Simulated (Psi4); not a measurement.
# C3H2N (SMILES C#CC=[N]): USVWN5/aug-cc-pVDZ, part 2 of 2

Psi4 1.11. The steps go on from the part before.

## Step 3: The singlet anion: energy and forces at SVWN5/aug-cc-pVDZ

Input file c3h2n.py:

```python
import psi4

psi4.set_memory(1600000000)
psi4.set_num_threads(1)
psi4.set_output_file('c3h2n.out', False)

molecule = psi4.geometry("""
-1 1
C      1.037570    -0.555660    -0.979260
C      0.219620    -0.118800    -0.217820
C     -0.744390     0.382350     0.702250
N     -1.463420    -0.243910     1.472710
H      1.746480    -0.949390    -1.646080
H     -0.795850     1.485420     0.668190
symmetry c1
no_reorient
no_com
""")

options = {'basis': 'aug-cc-pVDZ', 'reference': 'rks', 'puream': True, 'e_convergence': 1e-09, 'd_convergence': 1e-08, 'scf_type': 'pk', 'dft_radial_points': 99, 'dft_spherical_points': 590}
psi4.set_options(options)

E = psi4.gradient('scf', dft_functional={"name": "SVWN5", "x_functionals": {"LDA_X": {}}, "c_functionals": {"LDA_C_VWN": {}}}, molecule=molecule)
print('gradient / Eh bohr^-1')
print(E.np.round(6))
for k, v in sorted(psi4.core.scalar_variables().items()):
    print(f'{k:45s} {v:18.10f}')
```

Launch:

```
$ python c3h2n.py
```

c3h2n.out:

```text
Psi4 1.11 release

gradient() will perform analytic gradient computation.

   => Loading Basis Set <=

    Name: AUG-CC-PVDZ
    Role: ORBITAL
    Keyword: BASIS

         ---------------------------------------------------------
                                   SCF
                              RKS Reference
                        1 Threads,   1525 MiB Core
         ---------------------------------------------------------

  ==> Geometry <==

    Molecular point group: c1
    Full point group: C1

    Geometry (in Angstrom), charge = -1, multiplicity = 1:

       Center              X                  Y                   Z               Mass
    ------------   -----------------  -----------------  -----------------  -----------------
         C            1.037570000000    -0.555660000000    -0.979260000000    12.000000000000
         C            0.219620000000    -0.118800000000    -0.217820000000    12.000000000000
         C           -0.744390000000     0.382350000000     0.702250000000    12.000000000000
         N           -1.463420000000    -0.243910000000     1.472710000000    14.003074004430
         H            1.746480000000    -0.949390000000    -1.646080000000     1.007825032230
         H           -0.795850000000     1.485420000000     0.668190000000     1.007825032230

  Running in c1 symmetry.

  Rotational constants: A =      2.03420  B =      0.15799  C =      0.14660 [cm^-1]
  Rotational constants: A =  60983.87235  B =   4736.35726  C =   4395.07176 [MHz]
  Nuclear repulsion =   83.731757509913436

  Charge       = -1
  Multiplicity = 1
  Electrons    = 28
  Nalpha       = 14
  Nbeta        = 14

  ==> Algorithm <==

  SCF Algorithm Type is PK.
  DIIS enabled.
  MOM disabled.
  Fractional occupation disabled.
  Guess Type is SAD.
  Energy threshold   = 1.00e-09
  Density threshold  = 1.00e-08
  Integral threshold = 1.00e-12

  ==> Primary Basis <==

  Basis Set: AUG-CC-PVDZ
    Blend: AUG-CC-PVDZ
    Number of shells: 46
    Number of basis functions: 110
    Number of Cartesian functions: 118
    Spherical Harmonics?: true
    Max angular momentum: 2

  ==> DFT Potential <==

   => LibXC <=

    Version 7.1.2

   => Composite Functional: SVWN5 <=

    Slater exchange
    Vosko, Wilk & Nusair (VWN5)

    Deriv               =              1
    GGA                 =          FALSE
    Meta                =          FALSE

    Exchange Hybrid     =          FALSE
    MP2 Hybrid          =          FALSE

   => Exchange Functionals <=

    1.0000         XC_LDA_X

   => Correlation Functionals <=

    1.0000     XC_LDA_C_VWN

   => LibXC Density Thresholds  <==

    XC_LDA_C_VWN:  1.00E-15
    XC_LDA_X:  1.00E-15

   => Molecular Quadrature <=

    Radial Scheme          =       TREUTLER
    Pruning Scheme         =           NONE
    Nuclear Scheme         =       TREUTLER

    Blocking Scheme        =         OCTREE
    BS radius alpha        =              1
    Pruning alpha          =              1
    Radial Points          =             99
    Spherical Points       =            590
    Total Points           =         339119
    Total Blocks           =           2513
    Max Points             =            256
    Max Functions          =            110
    Weights Tolerance      =       1.00E-15

  ==> Integral Setup <==

  Using in-core PK algorithm.
   Calculation information:
      Number of atoms:                   6
      Number of AO shells:              46
      Number of primitives:            114
      Number of atomic orbitals:       118
      Number of basis functions:       110

      Integral cutoff                 1.00e-12
      Number of threads:                 1

  Performing in-core PK
  Using 37277130 doubles for integral storage.
  We computed 580612 shell quartets total.
  Whereas there are 584821 unique shell quartets.

  ==> DiskJK: Disk-Based J/K Matrices <==

    J tasked:                  Yes
    K tasked:                   No
    wK tasked:                  No
    Memory [MiB]:             1117
    Schwarz Cutoff:          1E-12

  Cached 10.0% of DFT collocation blocks in 0.025 [GiB].

  Minimum eigenvalue in the overlap matrix is 2.4097651506E-05.
  Reciprocal condition number of the overlap matrix is 2.8686357021E-06.
    Using symmetric orthogonalization.

  ==> Pre-Iterations <==

  SCF Guess: Superposition of Atomic Densities via on-the-fly atomic UHF (no occupation information).

   -------------------------
    Irrep   Nso     Nmo
   -------------------------
     A        110     110
   -------------------------
    Total     110     110
   -------------------------

  ==> Iterations <==

                        Total Energy        Delta E     RMS |[F,P]|

   @RKS iter SAD:  -167.95663923008428   -1.67957e+02   0.00000e+00
   @RKS iter   1:  -168.00181521450511   -4.51760e-02   9.17316e-03 DIIS/ADIIS
   @RKS iter   2:  -160.49870008222948    7.50312e+00   2.30424e-02 DIIS/ADIIS
   @RKS iter   3:  -168.21272824016114   -7.71403e+00   7.27742e-03 DIIS/ADIIS
   @RKS iter   4:  -168.54400378480088   -3.31276e-01   4.25414e-03 DIIS/ADIIS
   @RKS iter   5:  -168.65261870947157   -1.08615e-01   9.70111e-04 DIIS/ADIIS
   @RKS iter   6:  -168.65333645009230   -7.17741e-04   8.70019e-04 DIIS/ADIIS
   @RKS iter   7:  -168.65695675022340   -3.62030e-03   4.52983e-04 DIIS/ADIIS
   @RKS iter   8:  -168.65814473029999   -1.18798e-03   5.24158e-05 DIIS
   @RKS iter   9:  -168.65816241104022   -1.76807e-05   1.22335e-05 DIIS
   @RKS iter  10:  -168.65816331319283   -9.02153e-07   5.05180e-06 DIIS
   @RKS iter  11:  -168.65816349788520   -1.84692e-07   9.25059e-07 DIIS
   @RKS iter  12:  -168.65816350374124   -5.85604e-09   1.20473e-07 DIIS
   @RKS iter  13:  -168.65816350386334   -1.22100e-10   2.51937e-08 DIIS
   @RKS iter  14:  -168.65816350386859   -5.25802e-12   5.37548e-09 DIIS
  Energy and wave function converged.

  ==> Post-Iterations <==

   Electrons on quadrature grid:
      Ntotal   =   28.0000065508 ; deviation = 6.551e-06

    Orbital Energies [Eh]
    ---------------------

    Doubly Occupied:

       1A    -13.602173     2A     -9.621488     3A     -9.614078
       4A     -9.609141     5A     -0.584355     6A     -0.509558
       7A     -0.376164     8A     -0.307476     9A     -0.223822
      10A     -0.136923    11A     -0.099186    12A     -0.065529
      13A     -0.056936    14A      0.066822

    Virtual:

      15A      0.096147    16A      0.110253    17A      0.117430
      18A      0.146122    19A      0.163345    20A      0.164547
      21A      0.167087    22A      0.189665    23A      0.207406
      24A      0.210644    25A      0.220041    26A      0.227237
      27A      0.239600    28A      0.253838    29A      0.266962
      30A      0.274168    31A      0.299511    32A      0.311102
      33A      0.327009    34A      0.339705    35A      0.358422
      36A      0.385944    37A      0.402731    38A      0.423583
      39A      0.428053    40A      0.451734    41A      0.464134
      42A      0.471636    43A      0.482032    44A      0.516226
      45A      0.546793    46A      0.593008    47A      0.608362
      48A      0.615152    49A      0.634505    50A      0.655946
      51A      0.688383    52A      0.697422    53A      0.715098
      54A      0.729255    55A      0.740550    56A      0.743661
      57A      0.768538    58A      0.771380    59A      0.776707
      60A      0.789987    61A      0.820988    62A      0.844040
      63A      0.887232    64A      0.914424    65A      0.936530
      66A      0.946744    67A      0.972363    68A      1.068310
      69A      1.093520    70A      1.121187    71A      1.159584
      72A      1.189868    73A      1.215722    74A      1.238522
      75A      1.313757    76A      1.401031    77A      1.422852
      78A      1.460460    79A      1.461986    80A      1.522829
      81A      1.578772    82A      1.585998    83A      1.588794
      84A      1.609884    85A      1.648030    86A      1.672714
      87A      1.747320    88A      1.764773    89A      1.780285
      90A      1.852296    91A      1.894115    92A      2.006835
      93A      2.026036    94A      2.056398    95A      2.122591
      96A      2.234042    97A      2.324454    98A      2.419659
      99A      2.438433   100A      2.450452   101A      2.472105
     102A      2.501747   103A      2.591755   104A      2.733518
     105A      2.751944   106A      2.933572   107A      3.088443
     108A      3.224640   109A      3.369241   110A      3.879425

    Final Occupation by Irrep:
              A
    DOCC [    14 ]
    NA   [    14 ]
    NB   [    14 ]

  @RKS Final Energy:  -168.65816350386859

   => Energetics <=

    Nuclear Repulsion Energy =             83.7317575099134359
    One-Electron Energy =                -399.9269657740157982
    Two-Electron Energy =                 170.0265902368921331
    DFT Exchange-Correlation Energy =     -22.4895454766583853
    Empirical Dispersion Energy =           0.0000000000000000
    VV10 Nonlocal Energy =                  0.0000000000000000
    Total Energy =                       -168.6581635038685931

Computation Completed

Properties will be evaluated at   0.000000,   0.000000,   0.000000 [a0]

Properties computed using the SCF density matrix

 Multipole Moments:

 ------------------------------------------------------------------------------------
     Multipole            Electronic (a.u.)      Nuclear  (a.u.)        Total (a.u.)
 ------------------------------------------------------------------------------------

 L = 1.  Multiply by 2.5417464519 to convert [e a0] to [Debye]
 Dipole X            :         13.5953714          -11.7475014            1.8478700
 Dipole Y            :          5.6206181           -5.5255592            0.0950589
 Dipole Z            :        -13.8623578           12.0226266           -1.8397312
 Magnitude           :                                                    2.6092663

 ------------------------------------------------------------------------------------

	total time  =         18 seconds =       0.30 minutes

         ------------------------------------------------------------
                                   SCF GRAD
         ------------------------------------------------------------

  ==> Geometry <==

    Molecular point group: c1
    Full point group: C1

    Geometry (in Angstrom), charge = -1, multiplicity = 1:

       Center              X                  Y                   Z               Mass
    ------------   -----------------  -----------------  -----------------  -----------------
         C            1.037570000000    -0.555660000000    -0.979260000000    12.000000000000
         C            0.219620000000    -0.118800000000    -0.217820000000    12.000000000000
         C           -0.744390000000     0.382350000000     0.702250000000    12.000000000000
         N           -1.463420000000    -0.243910000000     1.472710000000    14.003074004430
         H            1.746480000000    -0.949390000000    -1.646080000000     1.007825032230
         H           -0.795850000000     1.485420000000     0.668190000000     1.007825032230

  Nuclear repulsion =   83.731757509913436

  ==> Basis Set <==

  Basis Set: AUG-CC-PVDZ
    Blend: AUG-CC-PVDZ
    Number of shells: 46
    Number of basis functions: 110
    Number of Cartesian functions: 118
    Spherical Harmonics?: true
    Max angular momentum: 2

  ==> DirectJKGrad: Integral-Direct SCF Gradients <==

    Gradient:                    1
    J tasked:                  Yes
    K tasked:                   No
    wK tasked:                  No
    Integrals threads:           1
    Schwarz Cutoff:          1E-12

  ==> DFT Potential <==

   => LibXC <=

    Version 7.1.2

   => Composite Functional: SVWN5 <=

    Slater exchange
    Vosko, Wilk & Nusair (VWN5)

    Deriv               =              1
    GGA                 =          FALSE
    Meta                =          FALSE

    Exchange Hybrid     =          FALSE
    MP2 Hybrid          =          FALSE

   => Exchange Functionals <=

    1.0000         XC_LDA_X

   => Correlation Functionals <=

    1.0000     XC_LDA_C_VWN

   => LibXC Density Thresholds  <==

    XC_LDA_C_VWN:  1.00E-15
    XC_LDA_X:  1.00E-15

   => Molecular Quadrature <=

    Radial Scheme          =       TREUTLER
    Pruning Scheme         =           NONE
    Nuclear Scheme         =       TREUTLER

    Blocking Scheme        =         OCTREE
    BS radius alpha        =              1
    Pruning alpha          =              1
    Radial Points          =             99
    Spherical Points       =            590
    Total Points           =         339119
    Total Blocks           =           2513
    Max Points             =            256
    Max Functions          =            110
    Weights Tolerance      =       1.00E-15

  -Total Gradient:
     Atom            X                  Y                   Z
    ------   -----------------  -----------------  -----------------
       1       -0.028905956118     0.013959894374     0.027246265460
       2        0.031919099466    -0.011662175002    -0.030375222588
       3       -0.016178350763    -0.016970015472     0.017597207194
       4        0.032288358002     0.042529951552    -0.035605908844
       5       -0.015776328637     0.009335458332     0.014747290602
       6       -0.003345547759    -0.037197526231     0.006389554262

	total time  =          8 seconds =       0.13 minutes
```

On the terminal:

```text
gradient / Eh bohr^-1
[[-0.028906  0.01396   0.027246]
 [ 0.031919 -0.011662 -0.030375]
 [-0.016178 -0.01697   0.017597]
 [ 0.032288  0.04253  -0.035606]
 [-0.015776  0.009335  0.014747]
 [-0.003346 -0.037198  0.00639 ]]
CURRENT ENERGY                                   -168.6581635039
CURRENT REFERENCE ENERGY                         -168.6581635039
DD SOLVATION ENERGY                                 0.0000000000
DFT FUNCTIONAL TOTAL ENERGY                      -168.6581635039
DFT TOTAL ENERGY                                 -168.6581635039
DFT VV10 ENERGY                                     0.0000000000
DFT XC ENERGY                                     -22.4895454767
GRID ELECTRONS ALPHA                               14.0000032754
GRID ELECTRONS BETA                                14.0000032754
GRID ELECTRONS TOTAL                               28.0000065508
NUCLEAR REPULSION ENERGY                           83.7317575099
ONE-ELECTRON ENERGY                              -399.9269657740
PCM POLARIZATION ENERGY                             0.0000000000
PE ENERGY                                           0.0000000000
SCF ITERATION ENERGY                             -168.6581635039
SCF ITERATIONS                                     14.0000000000
SCF TOTAL ENERGY                                 -168.6581635039
TWO-ELECTRON ENERGY                               170.0265902369
XC GRID RADIAL POINTS                              99.0000000000
XC GRID SPHERICAL POINTS                          590.0000000000
XC GRID TOTAL POINTS                           339119.0000000000
```

Run time: 28 s. Hardware: 1 thread of Intel Xeon Platinum 8488C (Sapphire Rapids), shared host; peak memory 0.54 GiB.

## Step 4: Outcome

What follows sums up all 2 parts.

Level: USVWN5/aug-cc-pVDZ.

```
                                                            quantity          value
                                         doublet C3H2N: total energy  -168.61079 Eh
                                        doublet C3H2N: dipole moment         2.72 D
                   doublet C3H2N: HOMO energy (highest over α and β)       -6.50 eV
                    doublet C3H2N: LUMO energy (lowest over α and β)       -4.74 eV
                                                 doublet C3H2N: ⟨S²⟩          0.758
                                         singlet anion: total energy  -168.65816 Eh
                                          singlet anion: HOMO energy        1.82 eV
                                          singlet anion: LUMO energy        2.62 eV
singlet anion: HOMO–LUMO gap (to an unbound level, set by the basis)        0.80 eV
                             singlet anion: largest force on an atom     3.300 eV/Å
                   vertical electron affinity (to the singlet anion)       1.289 eV
```

**Reading.** At fixed nuclei the extra electron is bound by 1.29 eV (124 kJ/mol). The HOMO (singlet anion) lies at positive energy, 1.82 eV, as semi-local functionals often give for anions; only total energies tell whether the electron is bound.
